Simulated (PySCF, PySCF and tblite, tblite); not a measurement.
# diborane mono Me (CH₈B₂): a path driven as a shift of bonds, and NMR exchange

How fast is a shift of bonds in diborane mono Me (CH₈B₂), and when do the exchanging lines merge?

Computed with tblite 0.8.0 (tight binding) and PySCF 2.14.0 (DFT, with response routines of our own); each step states its level. Atoms count from 0 throughout.

## (1) The molecule as given

11 atoms, charge 0, multiplicity 1; geometry from: force field or distance geometry start.

Bonds of the start (Å): B0–C1 1.59, B0–H2 1.18, B0–H3 1.32, B0–H7 1.32, B4–H5 1.18, B4–H6 1.17, B4–H7 1.30, C1–H10 1.09, C1–H8 1.08, C1–H9 1.10, H3–B4 1.29.

## (2) GFN2-xTB relaxation, start minimum

The job: settings as JSON, then the geometry in Å.

```
{"job": {"xc": "GFN2-xTB", "basis": "xTB", "kind": "relax"}, "charge": 0, "multiplicity": 1}
B     -0.368200     0.462400     0.013800
C     -0.999100    -0.829400     0.700200
H     -1.025700     1.437100    -0.004600
H      0.843400     0.752600     0.461600
B      1.280800     0.476800    -0.719000
H      1.702800     1.449100    -1.233900
H      1.960800    -0.477400    -0.723000
H      0.106000     0.209400    -1.195700
H     -1.910700    -1.147200     0.220700
H     -1.260800    -0.640700     1.753600
H     -0.324000    -1.690100     0.700100
```

Started as:

```bash
$ OMP_NUM_THREADS=1 python ens_run.py task.json out
```

The driver reads the study from task.json and runs its stages one after another.

The log of the run:

```text
step      E/eV     max force
  0    -235.66620    0.705
  1    -235.67327    0.115
  2    -235.67406    0.072
  3    -235.67479    0.047
  4    -235.67492    0.028
  5    -235.67500    0.026
  6    -235.67504    0.021
  7    -235.67508    0.018
  8    -235.67511    0.011
  9    -235.67512    0.009
 10    -235.67512    0.006
 11    -235.67513    0.006
 12    -235.67513    0.005
 13    -235.67513    0.005
 14    -235.67514    0.004
 15    -235.67514    0.005
 16    -235.67514    0.005
 17    -235.67514    0.005
 18    -235.67514    0.005
 19    -235.67515    0.004
 20    -235.67515    0.004
 21    -235.67515    0.004
 22    -235.67515    0.005
 23    -235.67516    0.006
 24    -235.67516    0.004
 25    -235.67516    0.003
```

The energy fell by 0.009 eV, and the atoms moved 0.01 Å (root mean square).

## (3) Relaxed scan, to the middle

The job: settings as JSON, then the geometry in Å.

```
{"job": {"xc": "GFN2-xTB", "basis": "xTB", "coordinate": [["d", [3, 0], 1], ["d", [5, 0], -1]], "kind": "drive"}, "charge": 0, "multiplicity": 1}
B     -0.376311     0.466489     0.014380
C     -0.992887    -0.833550     0.708888
H     -1.034800     1.441752    -0.008793
H      0.843592     0.746140     0.469541
B      1.282460     0.478647    -0.726681
H      1.710340     1.449786    -1.229947
H      1.959476    -0.480829    -0.718217
H      0.101027     0.206342    -1.201073
H     -1.915377    -1.143727     0.219474
H     -1.252944    -0.640812     1.749024
H     -0.319150    -1.687569     0.697449
```

The log of the run:

```text
point  coordinate     E/eV
  0     -1.143     -235.65266
  1     -0.992     -235.59199
  2     -0.837     -235.50330
  3     -0.675     -235.40250
  4     -0.507     -235.30745
  5     -0.318     -235.30408
  6     -0.160     -235.31167
  7     -0.001     -235.31365
```

The highest point is number 5, 8.0 kcal/mol above the first.

## (4) Relaxed scan, from the middle, back

The job: settings as JSON, then the geometry in Å.

```
{"job": {"xc": "GFN2-xTB", "basis": "xTB", "coordinate": [["d", [3, 0], 1], ["d", [5, 0], -1]], "kind": "drive"}, "charge": 0, "multiplicity": 1}
B     -0.928577     0.330462    -0.113673
C     -1.346317    -0.938761     0.687515
H     -1.716111     1.094532    -0.516565
H      2.300559     0.754386     0.477007
B      1.955524     0.662765    -0.637396
H      1.880289     1.630691    -1.288807
H      2.044468    -0.372634    -1.174545
H      0.223324     0.560308    -0.291347
H     -2.305485    -1.357039     0.390420
H     -1.463242    -0.633941     1.730484
H     -0.606278    -1.734455     0.683012
```

The log of the run:

```text
point  coordinate     E/eV
  0     -0.155     -235.31216
  1     -0.309     -235.30412
  2     -0.464     -235.28991
  3     -0.619     -235.27218
  4     -0.776     -235.25440
  5     -0.935     -235.24306
  6     -1.093     -235.24035
  7     -1.248     -235.23573
```

The highest point is number 7, 1.8 kcal/mol above the first.

## (5) Relaxed scan, from the middle, on

job is that of step 4.

The log of the run:

```text
point  coordinate     E/eV
  0      0.153     -235.30850
  1      0.307     -235.29689
  2      0.462     -235.27962
  3      0.617     -235.25854
  4      0.775     -235.23842
  5      0.933     -235.22404
  6      1.088     -235.21006
  7      1.249     -235.20989
```

The highest point is number 7, 2.3 kcal/mol above the first.

## (6) Nudged elastic band, leg 1

The job: settings as JSON, then the geometry in Å.

```
{"job": {"xc": "GFN2-xTB", "basis": "xTB", "kind": "neb"}, "charge": 0, "multiplicity": 1}
B     -0.375439     0.461432     0.001808
C     -0.997622    -0.854459     0.660278
H     -1.043568     1.429903    -0.026325
H      0.827412     0.748188     0.495998
B      1.304239     0.500661    -0.689863
H      1.737498     1.482119    -1.167957
H      1.990106    -0.452363    -0.673021
H      0.139817     0.223943    -1.202955
H     -1.916248    -1.152962     0.156706
H     -1.265985    -0.685695     1.702470
H     -0.323902    -1.708137     0.635067
```

The log of the run:

```text
image   E - E0 / eV
  0       0.0000
  1       0.5560
  2       0.3850
  3       0.3652
  4       0.3668
  5       0.3801
  6       0.3596
```

The run did not converge, so its numbers are no properties of the molecule.

## (7) Saddle search, leg 1

The job: settings as JSON, then the geometry in Å.

```
{"job": {"xc": "GFN2-xTB", "basis": "xTB", "kind": "saddle"}, "charge": 0, "multiplicity": 1}
B     -1.077366     0.344715     0.250437
C     -1.679131    -1.035033     0.680835
H     -1.567337     0.980029    -0.600692
H      3.346120     1.351616    -0.370392
B      2.465261     0.788455    -0.885688
H      1.614626     1.383343    -1.412489
H      2.448429    -0.376345    -0.899070
H     -0.127824     0.755683     0.800620
H     -2.575397    -1.329549     0.141683
H     -1.908808    -1.038871     1.746894
H     -0.938574    -1.824042     0.547863
```

The log of the run:

```text
step      E/eV     max force
  0    -235.20989   0.0343
  1    -235.21143   0.0779
  2    -235.21039   0.0276
  3    -235.21105   0.0212
  4    -235.21110   0.1168
  5    -235.21122   0.0199
  6    -235.21181   0.0182
  7    -235.21222   0.0424
  8    -235.21205   0.0147
  9    -235.21235   0.0177
 10    -235.21255   0.0188
 11    -235.21268   0.0181
 12    -235.21272   0.0288
 13    -235.21271   0.0529
 14    -235.21318   0.0317
 15    -235.21498   0.0715
 16    -235.21386   0.0245
 17    -235.21485   0.0359
 18    -235.21573   0.0349
 19    -235.21698   0.0553
 20    -235.21778   0.0696
 21    -235.21737   0.0404
 22    -235.21660   0.0181
 23    -235.21590   0.0785
 24    -235.21685   0.0422
 25    -235.21678   0.0130
 26    -235.21700   0.0132
 27    -235.21723   0.0149
 28    -235.21751   0.0158
 29    -235.21786   0.0166
 30    -235.21833   0.0158
 31    -235.21899   0.0220
 32    -235.21965   0.0328
 33    -235.22039   0.0398
 34    -235.22114   0.0340
 35    -235.22222   0.0352
 36    -235.22318   0.0374
 37    -235.22418   0.0466
 38    -235.22522   0.0445
 39    -235.22676   0.0501
 40    -235.22837   0.0532
 41    -235.23015   0.0464
 42    -235.23337   0.0591
 43    -235.23644   0.1034
 44    -235.23934   0.1323
 45    -235.24243   0.1993
 46    -235.25041   0.1271
 47    -235.26001   0.1619
 48    -235.27048   0.1062
 49    -235.26569   0.1801
 50    -235.27186   0.1208
 51    -235.27554   0.0719
 52    -235.28022   0.0771
 53    -235.28445   0.1277
 54    -235.28771   0.1268
 55    -235.29136   0.1475
 56    -235.29695   0.1278
 57    -235.30039   0.2010
 58    -235.30388   0.2529
 59    -235.30562   0.2868
 60    -235.30521   0.3008
 61    -235.31131   0.1578
 62    -235.31224   0.1813
 63    -235.31330   0.1631
 64    -235.31475   0.0354
 65    -235.31500   0.0231
 66    -235.31474   0.0910
 67    -235.31530   0.0175
 68    -235.31520   0.0285
 69    -235.31492   0.0301
 70    -235.31448   0.0357
lowest wavenumbers (cm-1): -50.7 -26.8 78.2 148.7 163.7 519.9
```

The run did not converge, so its numbers are no properties of the molecule.

Point group C1; 2 imaginary modes, 51i cm⁻¹, carried by H9, H10, H8, H6.

## (8) Saddle search, leg 1

The job: settings as JSON, then the geometry in Å.

```
{"job": {"xc": "GFN2-xTB", "basis": "xTB", "kind": "saddle"}, "charge": 0, "multiplicity": 1}
B     -0.905152     0.537973     0.215995
C     -1.098405    -0.992115     0.479671
H     -0.674909     0.871408    -0.882552
H      2.303849     1.652007    -0.724130
B      1.841437     0.594276    -0.583689
H      1.282220     0.100431    -1.473069
H      1.993847     0.021844     0.421176
H     -1.118786     1.359657     1.025943
H     -2.122195    -1.180121     0.143628
H     -1.034204    -1.330987     1.510007
H     -0.467701    -1.634375    -0.132980
```

The log of the run:

```text
step      E/eV     max force
  0    -235.11920   0.3630
  1    -235.16192   0.2560
  2    -235.18810   0.1955
  3    -235.20493   0.2223
  4    -235.21507   0.2123
  5    -235.21811   0.3440
  6    -235.22728   0.2099
  7    -235.23107   0.2745
  8    -235.23025   0.1507
  9    -235.23210   0.0942
 10    -235.23069   0.2412
 11    -235.23269   0.0489
 12    -235.23263   0.0377
 13    -235.23176   0.0623
 14    -235.23099   0.1092
 15    -235.23042   0.1614
 16    -235.23151   0.0808
 17    -235.23108   0.0992
 18    -235.23048   0.1308
 19    -235.23011   0.1627
 20    -235.23115   0.0613
 21    -235.23129   0.0578
 22    -235.23061   0.2101
 23    -235.23144   0.0356
 24    -235.23139   0.0849
 25    -235.23153   0.0054
 26    -235.23159   0.0163
 27    -235.23161   0.0425
 28    -235.23162   0.0092
 29    -235.23166   0.0122
 30    -235.23169   0.0132
 31    -235.23172   0.0100
 32    -235.23175   0.0111
 33    -235.23178   0.0118
 34    -235.23180   0.0162
 35    -235.23180   0.0227
 36    -235.23183   0.0092
 37    -235.23185   0.0087
 38    -235.23185   0.0041
 39    -235.23186   0.0102
 40    -235.23186   0.0032
lowest wavenumbers (cm-1): -67.9 20.4 22.2 70.3 73.7 117.6
```

Point group Cs; 1 imaginary mode, 68i cm⁻¹, carried by H7, H2, H5, H6. It was not shown to link both ends.

## (9) DFT refinement, start: B3LYP-D3(BJ)/def2-SVP

The job: settings as JSON, then the geometry in Å.

```
{"job": {"xc": "B3LYP", "basis": "def2-SVP", "kind": "refine"}, "charge": 0, "multiplicity": 1}
B     -0.376311     0.466489     0.014380
C     -0.992887    -0.833550     0.708888
H     -1.034800     1.441752    -0.008793
H      0.843592     0.746140     0.469541
B      1.282460     0.478647    -0.726681
H      1.710340     1.449786    -1.229947
H      1.959476    -0.480829    -0.718217
H      0.101027     0.206342    -1.201073
H     -1.915377    -1.143727     0.219474
H     -1.252944    -0.640812     1.749024
H     -0.319150    -1.687569     0.697449
```

The log of the run:

```text
step      E/eV     max force
  0     -2518.48982   1.1025
  1     -2518.57347   0.3735
  2     -2518.58225   0.1244
  3     -2518.58293   0.0426
  4     -2518.58296   0.0044
```

Run time: 12 s. Hardware: 1 thread of Arm Neoverse V2, shared host; peak memory 0.43 GiB.

Relaxing gained 0.093 eV and moved the atoms by 0.04 Å on average (rms).

**DFT refinement, saddle of leg 1: B3LYP-D3(BJ)/def2-SVP**

The job: settings as JSON, then the geometry in Å.

```
{"job": {"xc": "B3LYP", "basis": "def2-SVP", "kind": "refine"}, "charge": 0, "multiplicity": 1}
B     -1.091576     0.549788     0.105829
C     -1.178036    -0.985046     0.396414
H     -1.282640     0.956827    -0.974284
H      2.086411     1.727775    -0.646298
B      2.034603     0.576772    -0.481774
H      1.851368    -0.132398    -1.386422
H      2.222731     0.131411     0.577051
H     -0.914012     1.308037     0.978887
H     -2.222774    -1.219503     0.614257
H     -0.607496    -1.304228     1.265108
H     -0.898579    -1.609435    -0.448768
```

The log of the run:

```text
step      E/eV     max force
  0     -2516.76285   1.2605
  1     -2516.84969   0.6892
  2     -2516.88713   0.2605
  3     -2516.89222   0.1166
  4     -2516.89246   0.1239
  5     -2516.89342   0.1203
  6     -2516.89444   0.0881
  7     -2516.89617   0.0572
  8     -2516.89343   0.2763
  9     -2516.89670   0.0375
 10     -2516.89874   0.0956
 11     -2516.89755   0.0308
 12     -2516.89771   0.0634
 13     -2516.89757   0.0242
 14     -2516.89736   0.0329
 15     -2516.89721   0.0240
 16     -2516.89681   0.0322
 17     -2516.89752   0.0322
 18     -2516.89884   0.0421
 19     -2516.89950   0.0313
 20     -2516.90103   0.0573
 21     -2516.90229   0.0480
 22     -2516.90521   0.0846
 23     -2516.90827   0.0719
 24     -2516.91427   0.1618
```

Wall time 54 s (1 thread of Arm Neoverse V2, shared host); peak memory 0.43 GiB.

Why it failed: The run ended before it met its thresholds. Numbers from the part that failed are no properties of the molecule.

## (10) Shieldings, start: PBE/pcSseg-1 in chloroform

The job: settings as JSON, then the geometry in Å.

```
{"job": {"kind": "nmr", "xc": "PBE", "basis": "pcSseg-1", "solvent": "chloroform", "pop": false}, "charge": 0, "multiplicity": 1}
B     -0.376311     0.466489     0.014380
C     -0.992887    -0.833550     0.708888
H     -1.034800     1.441752    -0.008793
H      0.843592     0.746140     0.469541
B      1.282460     0.478647    -0.726681
H      1.710340     1.449786    -1.229947
H      1.959476    -0.480829    -0.718217
H      0.101027     0.206342    -1.201073
H     -1.915377    -1.143727     0.219474
H     -1.252944    -0.640812     1.749024
H     -0.319150    -1.687569     0.697449
```

The log of the run:

```text
coarse grid: 8224 points
cycle   1  E = -92.3419259007  dE = -9.946e-02  |g| = 4.543e-01  |ddm| = 2.670e+00
cycle   2  E = -92.2943375634  dE =  4.759e-02  |g| = 6.168e-01  |ddm| = 9.611e-01
cycle   3  E = -92.4025514779  dE = -1.082e-01  |g| = 5.824e-02  |ddm| = 5.823e-01
cycle   4  E = -92.4035362858  dE = -9.848e-04  |g| = 1.623e-02  |ddm| = 6.842e-02
cycle   5  E = -92.4036196469  dE = -8.336e-05  |g| = 4.052e-03  |ddm| = 1.892e-02
cycle   6  E = -92.4036246756  dE = -5.029e-06  |g| = 1.299e-03  |ddm| = 4.664e-03
final grid: 76600 points
cycle   7  E = -92.4247914263  dE = -3.523e-05  |g| = 9.232e-03  |ddm| = 2.747e-02
cycle   8  E = -92.4247699235  dE =  2.150e-05  |g| = 1.302e-02  |ddm| = 1.743e-02
cycle   9  E = -92.4248143636  dE = -4.444e-05  |g| = 9.313e-04  |ddm| = 1.017e-02
cycle  10  E = -92.4248146245  dE = -2.608e-07  |g| = 1.870e-04  |ddm| = 1.047e-03
cycle  11  E = -92.4248146354  dE = -1.089e-08  |g| = 4.894e-05  |ddm| = 2.010e-04
cycle  12  E = -92.4248146361  dE = -7.631e-10  |g| = 9.963e-06  |ddm| = 5.265e-05
converged SCF energy = -92.4248146361

GIAO shielding tensors (ppm)
atom      isotropic    diamagn.    paramagn.     s11        s22        s33       span
  0 B       67.387     195.365    -127.977     24.673     60.187    117.302     92.629
  1 C      176.704     251.017     -74.313    162.754    183.368    183.990     21.236
  2 H       26.416      29.769      -3.353     24.892     26.236     28.119      3.228
  3 H       32.045      32.667      -0.622     27.638     32.995     35.502      7.864
  4 B       86.433     197.428    -110.995     65.186     66.843    127.269     62.084
  5 H       27.407      29.738      -2.331     26.285     27.398     28.538      2.253
  6 H       27.331      30.797      -3.466     26.046     27.412     28.535      2.489
  7 H       32.046      32.656      -0.610     27.649     32.990     35.500      7.851
  8 H       30.923      29.873       1.050     27.742     28.106     36.920      9.177
  9 H       30.916      29.873       1.043     27.714     28.127     36.908      9.194
 10 H       30.868      31.463      -0.595     27.291     29.543     35.770      8.480
```

Wall time 3.2 s (1 thread of Arm Neoverse V2, shared host); peak memory 0.43 GiB.

This run: HOMO -7.56 eV, LUMO -1.65 eV; dipole 0.72 D.

[end of part 1 of 3]
